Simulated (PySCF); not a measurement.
# C2H5Al (SMILES C=[CH][AlH2]) at 3 levels

Aim: a comparison of 3 runs (BCCD(T)/6-31G, CASSCF(8,10)/pc-0, CASSCF(8,10)/def2-mTZVP) of C2H5Al. Input form: a Python script.

The calculation is run with PySCF 2.14.0.

3 further runs of the same task are left out: 3 set aside as unsound or not needed.

## (1) The molecule

C2H5Al has 8 atoms, charge 0, and is taken as a singlet. As SMILES, `C=[CH][AlH2]`. The shape is that of a PBE0-D4/def2-TZVP optimisation.

Bond lengths: C1–C2 1.337 Å, C2–Al3 1.938 Å, C1–H4 1.089 Å, C1–H5 1.089 Å, C2–H6 1.090 Å, Al3–H7 1.588 Å, Al3–H8 1.588 Å. Angles: C1–C2–Al3 119.6°, C1–C2–H6 116.7°, Al3–C2–H6 123.7°, C2–C1–H4 121.7°, C2–C1–H5 123.0°, C2–Al3–H7 122.1°, C2–Al3–H8 116.8°, H4–C1–H5 115.3°, H7–Al3–H8 121.2°.

## (2) A single-point energy at BCCD(T)/6-31G (run 1)

mol.xyz reads:

```xyz
8

C     -1.029900     0.829200    -0.357000
C      0.199000     0.651000     0.138100
Al     0.930800    -1.139300     0.262000
H     -1.636900    -0.008600    -0.695500
H     -1.495000     1.809300    -0.451900
H      0.735600     1.546100     0.452700
H      2.384000    -1.417900     0.837700
H      0.004400    -2.327000    -0.241900
```

job.py reads:

```python
from pyscf import gto, scf, cc
from pyscf.cc.bccd import bccd_kernel_

system = gto.M(
    atom='mol.xyz',
    charge=0,
    symmetry=True,
    verbose=3,
    max_memory=1860,
    basis='6-31g',
    spin=0,
)

mf = scf.RHF(system)
mf = mf.newton()
mf.kernel()

mycc = cc.CCSD(mf, frozen=7).run()
mycc = bccd_kernel_(mycc, diis=True)
e_t = mycc.ccsd_t()
energy = mycc.e_tot + e_t
print('E = %.10f Eh' % energy)
```

The run is started by

```bash
$ OMP_NUM_THREADS=1 python job.py
```

The program printed:

```text
converged SCF energy = -320.455612454706
E(CCSD) = -320.7040000884948  E_corr = -0.2483876337889185
BCCD loop starts.

[... 21 lines left out ...]
CCSD converged
[... 22 lines left out ...]
CCSD converged
[... 21 lines left out ...]
CCSD converged
[... 3 lines left out ...]
******** <class 'pyscf.cc.ccsd.CCSD'> ********
CC2 = 0
CCSD nocc = 8, nmo = 34
frozen orbitals 7
max_cycle = 50
direct = 0
conv_tol = 1e-07
conv_tol_normt = 1e-05
diis_space = 6
diis_start_cycle = 0
diis_start_energy_diff = 1e+09
Init E_corr(CCSD) = -0.251028857488434
cycle = 1  E_corr(CCSD) = -0.251029017398913  dE = -1.59910479e-07  norm(t1,t2) = 4.0282e-05
cycle = 2  E_corr(CCSD) = -0.251029001227961  dE = 1.61709527e-08  norm(t1,t2) = 4.80301e-06
CCSD converged
E(CCSD) = -320.7036387366703  E_corr = -0.2510290012279608
BCC iter:    3  E:    -320.703638736670  dE:   -5.987e-09  |t1|:    2.674e-06
CCSD(T) correction = -0.00738881047335834
E = -320.7110275471 Eh
```

It took 3 s on 1 thread of Arm Neoverse V1, shared host; peak memory 0.13 GiB.

## (3) A single-point energy at CASSCF(8,10)/pc-0 (density fitting with def2-universal-jkfit) (run 2)

mol.xyz is that of step 2.

calc.py reads:

```python
# C=[CH][AlH2]
from pyscf import gto, mcscf

molecule = gto.Mole()
molecule.atom = 'mol.xyz'
molecule.symmetry = True
molecule.basis = 'pc-0'
molecule.spin = 0
molecule.charge = 0
molecule.max_memory = 1860
molecule.verbose = 4
molecule.build()

hf = molecule.RHF()
hf = hf.density_fit(auxbasis='def2-universal-jkfit')
hf.kernel()

cas = mcscf.CASSCF(hf, 10, 8)
cas.fix_spin_(ss=0.0)
cas.natorb = True
cas.kernel()
energy = cas.e_tot
print(f'total energy: {energy:.8f} hartree')
hf.analyze()
```

The run is started by

```bash
$ OMP_NUM_THREADS=1 python calc.py
```

The program printed:

```text
PySCF version 2.14.0

[... 161 lines left out ...]
Natural orbital (expansion on meta-Lowdin AOs) in CAS space
[... 38 lines left out ...]
Two-electron Coulomb Energy =          233.818008728418476
[... 8 lines left out ...]
MO #6   energy= -3.21038010183441  occ= 2
[... 6 lines left out ...]
MO #13  energy= -0.42656164224814  occ= 2
[... 6 lines left out ...]
MO #20  energy= 0.209990883005652  occ= 0
[... 6 lines left out ...]
MO #27  energy= 0.624383231860271  occ= 0
[... 6 lines left out ...]
MO #34  energy= 1.10747879684335   occ= 0
[... 6 lines left out ...]
MO #41  energy= 35.3182824043768   occ= 0
[... 52 lines left out ...]
Dipole moment(X, Y, Z, Debye): -0.53480,  0.81890, -0.14195
```

Wall time 46 s (1 thread of Arm Neoverse V1, shared host); peak memory 0.14 GiB.

## (4) The energy at CASSCF(8,10)/def2-mTZVP (density fitting with def2-universal-jkfit) (run 3)

input.xyz reads:

```xyz
8

C     -1.029900     0.829200    -0.357000
C      0.199000     0.651000     0.138100
Al     0.930800    -1.139300     0.262000
H     -1.636900    -0.008600    -0.695500
H     -1.495000     1.809300    -0.451900
H      0.735600     1.546100     0.452700
H      2.384000    -1.417900     0.837700
H      0.004400    -2.327000    -0.241900
```

job.py reads:

```python
from pyscf import gto, mcscf

mol = gto.M(
    atom='input.xyz',
    spin=0,
    basis='def2-mtzvp',
    max_memory=1860,
    symmetry=True,
    verbose=4,
)

calc0 = mol.RHF()
calc0 = calc0.density_fit(auxbasis='def2-universal-jkfit')
calc0.damp = 0.6
calc0.diis_start_cycle = 5
calc0.kernel()

cas = mcscf.CASSCF(calc0, 10, 8)
cas.fix_spin_(ss=0.0)
cas.natorb = True
cas.kernel()
e_final = cas.e_tot
print(f'total energy: {e_final:.8f} hartree')
calc0.analyze()
```

The run is started by

```bash
$ OMP_NUM_THREADS=1 python job.py
```

The program printed:

```text
PySCF version 2.14.0

[... 169 lines left out ...]
Two-electron Energy =                  204.316555264693363
[... 12 lines left out ...]
MO #9   energy= -0.772526342364756 occ= 2
[... 10 lines left out ...]
MO #20  energy= 0.16319574764746   occ= 0
[... 10 lines left out ...]
MO #31  energy= 0.464757654589367  occ= 0
[... 10 lines left out ...]
MO #42  energy= 0.878056465657622  occ= 0
[... 10 lines left out ...]
MO #53  energy= 1.82228057956752   occ= 0
[... 10 lines left out ...]
MO #64  energy= 2.60260109551093   occ= 0
[... 10 lines left out ...]
MO #75  energy= 23.1015407488036   occ= 0
[... 86 lines left out ...]
Dipole moment(X, Y, Z, Debye): -0.41947,  0.65674, -0.10978
```

Run time: 38 s. Hardware: 1 thread of Arm Neoverse V1, shared host; peak memory 0.18 GiB.

## (5) All runs side by side

| run | level | integral approximation | frozen core orbitals | energy (Eh) | wall time |
| --- | --- | --- | --- | --- | --- |
| 1 | BCCD(T)/6-31G | none | 7 | -320.711028 | 3 s |
| 2 | CASSCF(8,10)/pc-0 (density fitting with def2-universal-jkfit) | def2-universal-jkfit | – | -320.273286 | 46 s |
| 3 | CASSCF(8,10)/def2-mTZVP (density fitting with def2-universal-jkfit) | def2-universal-jkfit | – | -320.629579 | 38 s |

## (6) Results

| quantity | value |
| --- | --- |
| run 3: total energy | -320.62958 Eh |
| run 3: dipole moment (Hartree–Fock density) | 0.79 D |
| run 3: HOMO energy (Hartree–Fock orbitals) | -10.34 eV |
| run 3: LUMO energy (Hartree–Fock orbitals) | 1.17 eV |
| run 3: HOMO–LUMO gap (Hartree–Fock orbitals) | 11.51 eV |

All runs together took 87 s, the longest 46 s.
